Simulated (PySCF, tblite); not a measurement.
# C3H8N+: Lewis adducts

What do calculations give for the Lewis adducts of C3H8N+ (`C=[N+](C)C`)?

Programs: tblite 0.8.0 and PySCF 2.14.0, with routines of our own; each step states its level. All values are computed. Atoms count from 0.

### Step 1. The system as given

12 atoms, charge 1, multiplicity 1; geometry from: start built from the parent or by distance geometry.

### Step 2. Geometry optimisation with GFN2-xTB

The job: settings as JSON, then the geometry in Å.

```
{"job": {"kind": "relax", "xc": "GFN2-xTB", "basis": "xTB"}, "charge": 1, "multiplicity": 1}
C     -0.631900     0.733500     1.044900
N     -0.057700     0.100200     0.107700
C      1.376700    -0.173400     0.195600
C     -0.849800    -0.355900    -0.994800
H     -1.726300     0.901500     0.959800
H     -0.184500     1.140200     1.922100
H      1.482200    -1.220400     0.486400
H      1.923400     0.479000     0.912000
H      1.762900    -0.055400    -0.857600
H     -1.674900     0.325500    -1.227800
H     -0.186700    -0.478600    -1.876800
H     -1.231000    -1.397600    -0.723600
```

Launch:

```
> OMP_NUM_THREADS=1 python redox_run.py task.json out
```

One launch serves the whole session: the jobs run in the order shown.

The log of the run:

```text
step      E/eV     max force
  0    -352.85643    1.687
  1    -352.98557    0.855
  2    -353.02330    0.702
  3    -353.05174    0.522
  4    -353.06007    0.181
  5    -353.06242    0.152
  6    -353.06626    0.195
  7    -353.06899    0.184
  8    -353.07190    0.174
  9    -353.07500    0.128
 10    -353.07797    0.146
 11    -353.07983    0.118
 12    -353.08093    0.097
 13    -353.08204    0.087
 14    -353.08332    0.124
 15    -353.08431    0.085
 16    -353.08485    0.066
 17    -353.08527    0.066
 18    -353.08597    0.111
 19    -353.08728    0.171
 20    -353.08944    0.189
 21    -353.09224    0.158
 22    -353.09545    0.158
 23    -353.09961    0.229
 24    -353.10539    0.375
 25    -353.11250    0.394
 26    -353.11810    0.225
 27    -353.12059    0.130
 28    -353.12060    0.148
 29    -353.12233    0.116
 30    -353.12300    0.065
 31    -353.12394    0.040
 32    -353.12420    0.041
 33    -353.12448    0.046
 34    -353.12477    0.048
 35    -353.12516    0.039
 36    -353.12553    0.037
 37    -353.12578    0.045
 38    -353.12591    0.035
 39    -353.12600    0.021
 40    -353.12608    0.016
 41    -353.12612    0.022
 42    -353.12616    0.020
 43    -353.12618    0.011
 44    -353.12621    0.012
 45    -353.12624    0.015
 46    -353.12626    0.018
 47    -353.12630    0.017
 48    -353.12633    0.021
 49    -353.12636    0.023
 50    -353.12639    0.022
 51    -353.12643    0.020
 52    -353.12648    0.017
 53    -353.12653    0.019
 54    -353.12657    0.018
 55    -353.12661    0.027
 56    -353.12667    0.039
 57    -353.12681    0.049
 58    -353.12704    0.052
 59    -353.12735    0.058
 60    -353.12768    0.059
 61    -353.12794    0.043
 62    -353.12817    0.037
 63    -353.12836    0.027
 64    -353.12839    0.049
 65    -353.12852    0.018
 66    -353.12855    0.025
 67    -353.12860    0.013
 68    -353.12862    0.010
 69    -353.12863    0.008
```

Step by step: (not every step is listed)

```tsv
step	energy from step 0 (eV)	largest force (eV/Å)
0	0.0000	1.6874
1	-0.1291	0.8553
2	-0.1669	0.7021
3	-0.1953	0.5223
4	-0.2036	0.1810
5	-0.2060	0.1522
6	-0.2098	0.1953
7	-0.2126	0.1841
8	-0.2155	0.1740
13	-0.2256	0.0874
18	-0.2295	0.1105
23	-0.2432	0.2295
28	-0.2642	0.1482
33	-0.2681	0.0464
38	-0.2695	0.0352
43	-0.2697	0.0108
48	-0.2699	0.0211
53	-0.2701	0.0188
58	-0.2706	0.0520
63	-0.2719	0.0271
64	-0.2720	0.0488
65	-0.2721	0.0185
66	-0.2721	0.0254
67	-0.2722	0.0129
68	-0.2722	0.0105
69	-0.2722	0.0077
```

Close pairs (by a distance rule), those that changed most:

```tsv
bond	before (Å)	after (Å)	change (Å)
C3–H11	1.142	1.092	-0.050
C2–H8	1.128	1.092	-0.036
C0–H4	1.110	1.081	-0.029
N1–C2	1.463	1.436	-0.027
C2–H7	1.113	1.088	-0.024
C3–H10	1.110	1.092	-0.019
C0–H5	1.065	1.081	+0.016
C3–H9	1.095	1.088	-0.007
```

The next job starts from the end point, and lists it.

### Step 3. Vibrational analysis with GFN2-xTB

The job: settings as JSON, then the geometry in Å.

```
{"job": {"kind": "ir", "xc": "GFN2-xTB", "basis": "xTB"}, "charge": 1, "multiplicity": 1}
C     -0.632434     0.901971     0.985930
N     -0.091921     0.130498     0.140172
C      1.291206    -0.249993     0.212700
C     -0.813935    -0.430802    -0.967344
H     -1.676842     1.171798     0.908174
H     -0.064553     1.313112     1.809368
H      1.375308    -1.336678     0.273104
H      1.782613     0.192842     1.076594
H      1.812026     0.066858    -0.692915
H     -1.850676    -0.100846    -0.976464
H     -0.340132    -0.139201    -1.906554
H     -0.788262    -1.520929    -0.914820
```

The log of the run:

```text
mode    cm-1     km/mol
  1      88.2      0.00
  2     176.4      5.35
  3     427.8      0.01
  4     461.6      9.87
  5     492.1      0.16
  6     657.6      0.01
  7     891.7      9.55
  8     976.2     40.42
  9    1000.5      0.03
 10    1017.7      0.07
 11    1048.2      0.01
 12    1118.9      2.07
 13    1130.1     11.12
 14    1276.5      5.51
 15    1366.4      8.77
 16    1392.1     23.77
 17    1397.8     88.57
 18    1411.2      0.02
 19    1423.3     29.87
 20    1428.8     66.66
 21    1447.9     26.18
 22    1729.6      4.15
 23    3008.3      0.00
 24    3011.6      8.83
 25    3024.6      1.19
 26    3030.8      5.69
 27    3064.5      1.61
 28    3065.6      0.41
 29    3068.5     30.54
 30    3104.2      9.12
ZPE 279.560  H(298)-E 296.202  G(298)-E 209.055 kJ/mol  S 292.29 J/(mol K)
```

Which atoms move in the most intense modes:

```tsv
cm⁻¹	km/mol	atoms
976	40.4	H4 36 %, H5 36 %, C0 24 %
1130	11.1	H7 19 %, H9 19 %, C2 11 %, C3 11 %
1392	23.8	H8 21 %, H6 21 %, H11 20 %, H10 20 %
1398	88.6	H10 20 %, H11 20 %, H8 19 %, H6 19 %
1423	29.9	H7 17 %, H9 17 %, H8 14 %, H11 14 %
1429	66.7	H9 25 %, H7 25 %, H10 12 %, H6 12 %
1448	26.2	H9 17 %, H7 16 %, H10 14 %, H6 14 %
3068	30.5	H5 45 %, H4 45 %
```

### Step 4. Relaxing the molecule with GFN2-xTB

This step treats CH3−, `[CH3-]`.

The job: settings as JSON, then the geometry in Å.

```
{"job": {"kind": "relax", "xc": "GFN2-xTB", "basis": "xTB"}, "charge": -1, "multiplicity": 1}
C      0.027200     0.007900     0.267000
H      1.023800    -0.155000    -0.116000
H     -0.617000    -0.825100    -0.083400
H     -0.413600     0.981800    -0.113400
```

The log of the run:

```text
step      E/eV     max force
  0    -101.02231    2.180
  1    -101.10069    1.383
  2    -101.16277    0.484
  3    -101.17135    0.432
  4    -101.17814    0.217
  5    -101.18012    0.077
  6    -101.18028    0.037
  7    -101.18031    0.011
  8    -101.18032    0.006
```

The steps of the relaxation:

```tsv
step	energy from step 0 (eV)	largest force (eV/Å)
0	0.0000	2.1802
1	-0.0784	1.3834
2	-0.1405	0.4838
3	-0.1490	0.4321
4	-0.1558	0.2173
5	-0.1578	0.0771
6	-0.1580	0.0373
7	-0.1580	0.0106
8	-0.1580	0.0057
```

Distances of close pairs at the start and the end, largest changes first:

```tsv
bond	before (Å)	after (Å)	change (Å)
C0–H1	1.080	1.146	+0.066
C0–H2	1.110	1.146	+0.036
C0–H3	1.135	1.146	+0.011
```

The next job starts from the end point, and lists it.

### Step 5. Vibrational analysis with GFN2-xTB

The job: settings as JSON, then the geometry in Å.

```
{"job": {"kind": "ir", "xc": "GFN2-xTB", "basis": "xTB"}, "charge": -1, "multiplicity": 1}
C      0.011892     0.008874     0.369951
H      1.020904    -0.134785    -0.154118
H     -0.622212    -0.813711    -0.114189
H     -0.390116     0.949167    -0.147352
```

The log of the run:

```text
mode    cm-1     km/mol
  1    1317.2     37.16
  2    1605.1     87.76
  3    1605.7     87.93
  4    2337.7   1009.11
  5    2337.9   1008.14
  6    2465.8     84.13
ZPE 69.799  H(298)-E 79.759  G(298)-E 22.021 kJ/mol  S 193.66 J/(mol K)
```

The strongest bands and the atoms that carry them (share of the mass-weighted mode):

```tsv
cm⁻¹	km/mol	atoms
1317	37.2	H3 27 %, H1 27 %, H2 27 %, C0 18 %
1605	87.8	H3 43 %, H1 39 %, H2 10 %
1606	87.9	H2 52 %, H1 23 %, H3 19 %
2338	1009.1	H1 56 %, H3 32 %
2338	1008.1	H2 57 %, H3 30 %
2466	84.1	H2 33 %, H3 33 %, H1 33 %
```

### Step 6. Relaxing the molecule with GFN2-xTB

This step treats H₂O, `O`.

The job: settings as JSON, then the geometry in Å.

```
{"job": {"kind": "relax", "xc": "GFN2-xTB", "basis": "xTB"}, "charge": 0, "multiplicity": 1}
O      0.010300     0.380100    -0.005300
H     -0.805800    -0.186600    -0.023000
H      0.818500    -0.198500     0.003200
```

The log of the run:

```text
step      E/eV     max force
  0    -137.91774    1.505
  1    -137.96741    0.342
  2    -137.97109    0.276
  3    -137.97626    0.135
  4    -137.97654    0.017
  5    -137.97654    0.001
```

Step by step:

```tsv
step	energy from step 0 (eV)	largest force (eV/Å)
0	0.0000	1.5045
1	-0.0497	0.3418
2	-0.0533	0.2760
3	-0.0585	0.1350
4	-0.0588	0.0170
5	-0.0588	0.0014
```

Close pairs (by a distance rule), those that changed most:

```tsv
bond	before (Å)	after (Å)	change (Å)
O0–H2	0.994	0.959	-0.035
O0–H1	0.994	0.959	-0.035
```

The next job starts from the end point, and lists it.

### Step 7. Infrared spectrum with GFN2-xTB

The job: settings as JSON, then the geometry in Å.

```
{"job": {"kind": "ir", "xc": "GFN2-xTB", "basis": "xTB"}, "charge": 0, "multiplicity": 1}
O      0.010365     0.377659    -0.005300
H     -0.765734    -0.185763    -0.022359
H      0.778330    -0.196972     0.002552
```

The log of the run:

```text
mode    cm-1     km/mol
  1    1539.4    133.26
  2    3643.6      6.77
  3    3651.9     16.45
ZPE 52.844  H(298)-E 62.771  G(298)-E 6.537 kJ/mol  S 188.61 J/(mol K)
```

The strongest bands and the atoms that carry them (share of the mass-weighted mode):

```tsv
cm⁻¹	km/mol	atoms
1539	133.3	H2 46 %, H1 46 %
3644	6.8	H1 50 %, H2 47 %
3652	16.4	H2 48 %, H1 45 %
```

### Step 8. Relaxing the molecule with GFN2-xTB

This step treats C₂H₆O, `COC`.

The job: settings as JSON, then the geometry in Å.

```
{"job": {"kind": "relax", "xc": "GFN2-xTB", "basis": "xTB"}, "charge": 0, "multiplicity": 1}
O      0.089300    -0.192800    -0.814700
C      1.105200    -0.199700     0.085000
C     -1.078200     0.181400    -0.123000
H      2.090200    -0.480800    -0.352200
H      1.198000     0.834900     0.499000
H      0.855800    -0.918900     0.922100
H     -1.333000    -0.530800     0.681600
H     -1.898200     0.138300    -0.872400
H     -1.002100     1.180300     0.351400
```

The log of the run:

```text
step      E/eV     max force
  0    -309.71701    2.130
  1    -309.80005    0.517
  2    -309.81837    0.433
  3    -309.84221    0.448
  4    -309.85748    0.458
  5    -309.87062    0.275
  6    -309.87541    0.179
  7    -309.87903    0.172
  8    -309.88254    0.221
  9    -309.88686    0.237
 10    -309.89040    0.165
 11    -309.89274    0.124
 12    -309.89439    0.133
 13    -309.89598    0.127
 14    -309.89702    0.078
 15    -309.89734    0.036
 16    -309.89741    0.016
 17    -309.89743    0.016
 18    -309.89744    0.009
```

Step by step:

```tsv
step	energy from step 0 (eV)	largest force (eV/Å)
0	0.0000	2.1305
1	-0.0830	0.5167
2	-0.1014	0.4328
3	-0.1252	0.4478
4	-0.1405	0.4583
5	-0.1536	0.2746
6	-0.1584	0.1791
7	-0.1620	0.1724
8	-0.1655	0.2209
9	-0.1698	0.2375
10	-0.1734	0.1652
11	-0.1757	0.1240
12	-0.1774	0.1334
13	-0.1790	0.1270
14	-0.1800	0.0780
15	-0.1803	0.0357
16	-0.1804	0.0159
17	-0.1804	0.0162
18	-0.1804	0.0086
```

Distances of close pairs at the start and the end, largest changes first:

```tsv
bond	before (Å)	after (Å)	change (Å)
O0–C1	1.357	1.404	+0.047
C1–H5	1.131	1.098	-0.034
C1–H3	1.114	1.088	-0.026
C2–H7	1.112	1.088	-0.024
C1–H4	1.118	1.098	-0.020
C2–H8	1.108	1.098	-0.011
C2–H6	1.104	1.098	-0.007
O0–C2	1.408	1.404	-0.004
```

The final coordinates are the input of the step that follows.

### Step 9. Vibrational analysis with GFN2-xTB

The job: settings as JSON, then the geometry in Å.

```
{"job": {"kind": "ir", "xc": "GFN2-xTB", "basis": "xTB"}, "charge": 0, "multiplicity": 1}
O      0.068176    -0.184609    -0.753435
C      1.153124    -0.191823     0.137147
C     -1.140352     0.175222    -0.137004
H      2.027479    -0.491169    -0.436924
H      1.321659     0.803670     0.568131
H      0.992264    -0.904872     0.956100
H     -1.406854    -0.531354     0.659788
H     -1.904926     0.153571    -0.910716
H     -1.083446     1.183350     0.293792
```

The log of the run:

```text
mode    cm-1     km/mol
  1     211.1      0.00
  2     248.6      7.86
  3     413.5      3.36
  4     958.5     39.16
  5    1078.5     10.34
  6    1122.6      0.00
  7    1130.3     70.10
  8    1152.6     10.58
  9    1227.0     11.09
 10    1406.2      1.96
 11    1410.6      0.34
 12    1468.3      0.00
 13    1473.1     10.48
 14    1488.2      6.74
 15    1495.3      0.66
 16    2887.6    127.80
 17    2888.7      2.31
 18    2909.5     25.02
 19    2915.8     82.68
 20    3031.6     10.38
 21    3031.8     30.43
ZPE 203.062  H(298)-E 216.955  G(298)-E 138.065 kJ/mol  S 264.60 J/(mol K)
```

The strongest bands and the atoms that carry them (share of the mass-weighted mode):

```tsv
cm⁻¹	km/mol	atoms
958	39.2	C1 28 %, C2 28 %, O0 20 %, H3 12 %
1130	70.1	O0 53 %, C2 19 %, C1 19 %
1153	10.6	H6 17 %, H8 17 %, H4 17 %, H5 17 %
1227	11.1	O0 22 %, H7 15 %, H3 15 %, C2 13 %
2888	127.8	H6 29 %, H8 29 %, H4 17 %, H5 16 %
2910	25.0	H8 25 %, H6 25 %, H5 23 %, H4 22 %
2916	82.7	H5 26 %, H4 25 %, H8 23 %, H6 23 %
3032	30.4	H3 61 %, H7 33 %
```

### Step 10. Single point (C3H8N+): wB97X-D3(BJ)/ma-def2-SVP

Geometry: GFN2-xTB.

The job: settings as JSON, then the geometry in Å.

```
{"job": {"kind": "sp", "xc": "wB97X", "basis": "ma-def2-SVP", "d3": "d3bj", "grid": 2}, "charge": 1, "multiplicity": 1}
C     -0.632434     0.901971     0.985930
N     -0.091921     0.130498     0.140172
C      1.291206    -0.249993     0.212700
C     -0.813935    -0.430802    -0.967344
H     -1.676842     1.171798     0.908174
H     -0.064553     1.313112     1.809368
H      1.375308    -1.336678     0.273104
H      1.782613     0.192842     1.076594
H      1.812026     0.066858    -0.692915
H     -1.850676    -0.100846    -0.976464
H     -0.340132    -0.139201    -1.906554
H     -0.788262    -1.520929    -0.914820
```

The log of the run:

```text
coarse grid: 9280 points
cycle   1  E = -173.5101322681  dE =  8.854e-01  |g| = 4.078e-01  |ddm| = 3.275e+00
cycle   2  E = -173.5380166255  dE = -2.788e-02  |g| = 3.270e-01  |ddm| = 6.568e-01
cycle   3  E = -173.5600077969  dE = -2.199e-02  |g| = 6.512e-02  |ddm| = 2.539e-01
cycle   4  E = -173.5608229958  dE = -8.152e-04  |g| = 2.589e-02  |ddm| = 7.953e-02
cycle   5  E = -173.5609806949  dE = -1.577e-04  |g| = 2.458e-03  |ddm| = 2.699e-02
cycle   6  E = -173.5609824644  dE = -1.770e-06  |g| = 1.054e-03  |ddm| = 3.871e-03
final grid: 87592 points
cycle   7  E = -173.5758650564  dE = -1.310e-05  |g| = 2.311e-03  |ddm| = 1.557e-02
cycle   8  E = -173.5758659423  dE = -8.860e-07  |g| = 1.575e-03  |ddm| = 4.213e-03
cycle   9  E = -173.5758665099  dE = -5.675e-07  |g| = 2.559e-04  |ddm| = 1.461e-03
cycle  10  E = -173.5758665248  dE = -1.491e-08  |g| = 1.768e-04  |ddm| = 3.595e-04
cycle  11  E = -173.5758665311  dE = -6.298e-09  |g| = 2.668e-05  |ddm| = 1.685e-04
converged SCF energy = -173.5758665311
```

Run time: 2.6 s. Hardware: 1 thread of Arm Neoverse V2, shared host; peak memory 0.52 GiB.

### Step 11. Relaxing the molecule with GFN2-xTB

This step treats C3H9N, `CN(C)C`.

The job: settings as JSON, then the geometry in Å.

```
{"job": {"kind": "relax", "xc": "GFN2-xTB", "basis": "xTB"}, "charge": 0, "multiplicity": 1}
C     -0.616200     0.895900     0.980600
N     -0.102700     0.139200     0.117200
C      1.308700    -0.257600     0.215900
C     -0.816400    -0.416200    -0.987900
H     -1.680100     1.168000     0.919500
H     -0.075600     1.311400     1.800600
H      1.375700    -1.330800     0.262100
H      1.794100     0.201900     1.081600
H      1.821000     0.060000    -0.694100
H     -1.860000    -0.103500    -0.971200
H     -0.347000    -0.143200    -1.913400
H     -0.796700    -1.527600    -0.914900
H     -1.061000     0.068700     1.588200
```

The log of the run:

```text
step      E/eV     max force
  0    -376.04709   12.188
  1    -377.02509    7.528
  2    -377.86441    4.006
  3    -378.48673    1.698
  4    -378.60884    1.221
  5    -378.70711    0.750
  6    -378.73344    0.398
  7    -378.74783    0.400
  8    -378.75706    0.234
  9    -378.76412    0.225
 10    -378.77314    0.357
 11    -378.78529    0.448
 12    -378.79713    0.314
 13    -378.80777    0.319
 14    -378.81888    0.317
 15    -378.82841    0.368
 16    -378.83569    0.258
 17    -378.84158    0.156
 18    -378.84618    0.164
 19    -378.84948    0.167
 20    -378.85153    0.099
 21    -378.85298    0.115
 22    -378.85466    0.128
 23    -378.85779    0.227
 24    -378.86377    0.329
 25    -378.87279    0.348
 26    -378.88396    0.331
 27    -378.89563    0.235
 28    -378.90151    0.167
 29    -378.90516    0.181
 30    -378.90674    0.110
 31    -378.90858    0.081
 32    -378.90912    0.055
 33    -378.90953    0.051
 34    -378.90970    0.046
 35    -378.90992    0.028
 36    -378.91000    0.024
 37    -378.91005    0.016
 38    -378.91009    0.013
 39    -378.91012    0.013
 40    -378.91014    0.011
 41    -378.91016    0.011
 42    -378.91019    0.011
 43    -378.91021    0.014
 44    -378.91024    0.014
 45    -378.91025    0.008
```

Along the way: (not every step is listed)

```tsv
step	energy from step 0 (eV)	largest force (eV/Å)
0	0.0000	12.1884
1	-0.9780	7.5284
2	-1.8173	4.0060
3	-2.4396	1.6982
4	-2.5617	1.2215
5	-2.6600	0.7502
6	-2.6863	0.3976
7	-2.7007	0.4002
8	-2.7100	0.2343
11	-2.7382	0.4480
14	-2.7718	0.3166
17	-2.7945	0.1564
20	-2.8044	0.0994
23	-2.8107	0.2275
26	-2.8369	0.3311
29	-2.8581	0.1813
32	-2.8620	0.0554
35	-2.8628	0.0283
38	-2.8630	0.0134
40	-2.8630	0.0109
41	-2.8631	0.0108
42	-2.8631	0.0114
43	-2.8631	0.0141
44	-2.8631	0.0136
45	-2.8632	0.0078
```

Close pairs (by a distance rule), those that changed most:

```tsv
bond	before (Å)	after (Å)	change (Å)
C0–N1	1.258	1.447	+0.189
C2–H6	1.076	1.102	+0.026
C0–H5	1.066	1.089	+0.023
N1–C2	1.469	1.447	-0.022
N1–C3	1.428	1.447	+0.019
C0–H12	1.119	1.102	-0.016
C3–H10	1.073	1.089	+0.016
C3–H11	1.114	1.102	-0.012
```

The final coordinates are the input of the step that follows.

[end of part 1 of 4]
